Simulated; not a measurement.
**What a trial cell of TePd relaxes into**

Level of theory: DFT PBE, scalar-relativistic, plane waves, PAW.

TePd was placed on the wurtzite structure type (P6_3mc, No. 186), with Te in place of Zn, Pd in place of O, at a guessed volume.

Input of the last, converged step (default PAW datasets):

```yaml
crystal:
  lattice:
    - [4.1180801011, 0.0, 0.0]
    - [-2.0590400505, 3.5663619824, 0.0]
    - [0.0, 0.0, 7.4760482406]
  atoms:
    - { symbol: Te, position: [0.3333333333, 0.6666666667, 0.0148253663] }
    - { symbol: Te, position: [0.6666666667, 0.3333333333, 0.5148253663] }
    - { symbol: Pd, position: [0.3333333333, 0.6666666667, 0.3672746337] }
    - { symbol: Pd, position: [0.6666666667, 0.3333333333, 0.8672746337] }
basis:
  ecutwfc: 420
kpoints:
  mp_grid: { grid: [12, 12, 6] }
hamiltonian:
  xc: pbe
scf:
  occupations: { method: gaussian, width: 0.1 }
output:
  forces: true
  stress: true
  eigenvalues: true
relax:
  adjacent_minimum: "off"
  f_tol: 0.01
  max_steps: 80
  cell: { stress_tol: 0.05 }
```

Launched as:

```bash
dft run input.yaml --threads 1 --pin off --max-ram 2560MiB --backend cpu --events-out ev --progress --plain --runs-dir out
```

Time: 3.3 min on 1 thread of Arm Neoverse V2, with other jobs on the host, peak memory 0.52 GiB.

The program printed at the end:

```
SCF converged after 6 iterations
Free energy (F): -27906.181527 eV
Harris-Foulkes:  -27906.181527 eV  (|F-HF|=0.00e0)
Internal energy: -27906.163480 eV  (E = F + TS)
E sigma→0 (E₀):  -27906.172503 eV
Entropy (-TS):   -0.018047 eV (-4.512 meV/atom)
Fermi energy:    10.292473 eV
--- Per-component energies (eV) ---
  E_band       = -1106.818865
  E_kinetic    = 1388.946352
  E_local      = -8091.303108  (includes V_loc(G=0)·N_el)
  E_nonlocal   = -184.976863
  E_hartree    = 3916.517135
  E_xc         = -584.377838
  E_vxc        = -629.461355  (∫ρ·V_xc dr)
  E_paw        = -16827.849866  (= ΣΔE_a)
  E_vpaw       = -1423.058291  (= ΣTr[D̂ρ^β])
  E_aug_tail   = 0.000038  (compensation charges beyond the density's cutoff)
  E_ewald      = -7523.119331
  E_smearing   = -0.018047  (= −TS)
  E_closure    =  0.000000  (closes the sum)
  Σ components = -27906.181527   (vs F -27906.181527, Δ=0.00e0)
--- Forces (eV/Å), atoms counted from 1 ---
  atom   1  Te     0.00000000     0.00000000    -0.00156034
  atom   2  Te     0.00000000     0.00000000    -0.00156034
  atom   3  Pd     0.00000000     0.00000000     0.00155858
  atom   4  Pd     0.00000000     0.00000000     0.00155858
  max |Σ_I F_I| component: 3.53e-6 eV/Å
--- Stress (GPa, compression-positive) ---
       -0.028230       0.000000       0.000000
        0.000000      -0.028230       0.000000
        0.000000       0.000000      -0.042933
  P = ⅓ Tr σ = -0.0331 GPa (-0.331 kbar)
--- Relaxed structure (6 steps of the walk, 5 accepted, 1 SCFs on fresh bases) ---
  F+E_penalty+E_count = -27906.18152695 eV   max|allowed force component| = 1.559e-3 eV/Å   (the final SCF, on the basis selected at the relaxed cell)
  cell:  # Å, volume = 108.1585 Å³
    - [4.017698, 0.000000, 0.000000]
    - [-2.008849, 3.479428, 0.000000]
    - [0.000000, 0.000000, 7.737049]
  atoms:
    - { symbol: Te, position: [0.333333, 0.666667, 0.019420] }
    - { symbol: Te, position: [0.666667, 0.333333, 0.519420] }
    - { symbol: Pd, position: [0.333333, 0.666667, 0.362680] }
    - { symbol: Pd, position: [0.666667, 0.333333, 0.862680] }
```

Absolute energies hang on the potentials; compare differences alone.

The result has space group P6_3mc (No. 186). Te has 4 Pd at 2.62–2.66 Å; Pd has 4 Te at 2.62–2.66 Å.

Against the elements it lies at -0.14 eV/atom. The zero of energy is the elements' standard structures at the same level; no fitted shifts are applied.

The k mesh leaves about 4 meV/atom of noise in metals. Spin–orbit coupling is left out.

Symmetry constrained the relaxation, so the result can be a saddle point.